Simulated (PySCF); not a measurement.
C2H4O2, triplet, at a GFN2-xTB geometry (a higher spin typed on purpose: for a closed-shell molecule this is an excited state) (in this run its highest filled SCF level lies above zero, so its values depend strongly on the basis, on diffuse functions most of all). Base run: PBE/STO-3G run with PySCF.

Input for PySCF:
```python
from pyscf import gto, scf, dft

mol = gto.M(
    atom='''
C    -1.29370611   -0.45495980    0.07134256
C     0.08819231    0.33727888    0.11862454
O     0.99930282   -0.36540853    0.85431055
O     0.29821376    0.79544544   -1.06284776
H    -2.03228451    0.19607021   -0.38031375
H    -1.19809768   -1.37897758   -0.49959502
H    -1.51107589   -0.65825986    1.11601260
H     1.59440817   -0.89304257    0.29239111
''',
    basis='sto-3g',
    spin=2,
    verbose=3,
)

mf = dft.UKS(mol)
mf.xc = 'pbe'
mf.kernel()
```

The base run was repeated with changes; each row names its change, and settings that it needs were set with it.

| change | ΔE vs base (kcal/mol) | <S^2> | SCF cycles | outcome |
|---|---|---|---|---|
| base | 0.000 | 2.001 | 11 | converged |
| charge = 2; multiplicity = 3; reference = restricted open-shell | - | - | 50 | not converged |
| charge = 2; multiplicity = 3 | 520.3 | 2.013 | 14 | converged |
| charge = 1; multiplicity = 4; reference = restricted open-shell | - | - | 50 | not converged |
| charge = 1; multiplicity = 2 | 110.0 | 0.755 | 12 | converged |
| charge = 0; multiplicity = 7 | 564.6 | 12.001 | 17 | converged |
| charge = 1; multiplicity = 2; reference = restricted open-shell | - | - | 50 | not converged |
| charge = 0; multiplicity = 5 | 250.5 | 6.001 | 12 | converged |
| charge = 0; multiplicity = 1 | -57.06 | 0.000 | 11 | converged |
| charge = -1; multiplicity = 2 | 66.0 | 0.751 | 11 | converged |
| reference = restricted open-shell | - | - | 50 | not converged |
| charge = 1; multiplicity = 4 | 194.3 | 3.751 | 13 | converged |

Open shells are given as the SCF converged; they aren't shown to be the lowest states, and a large step between rows can be another state.

All states are at the same geometry, so the differences are vertical. Another spin state of an ion may lie lower. Anions depend strongly on diffuse functions, and one that lies above the neutral species isn't bound at this level. A row whose <S^2> is well above S(S+1) is a mixture of spin states.
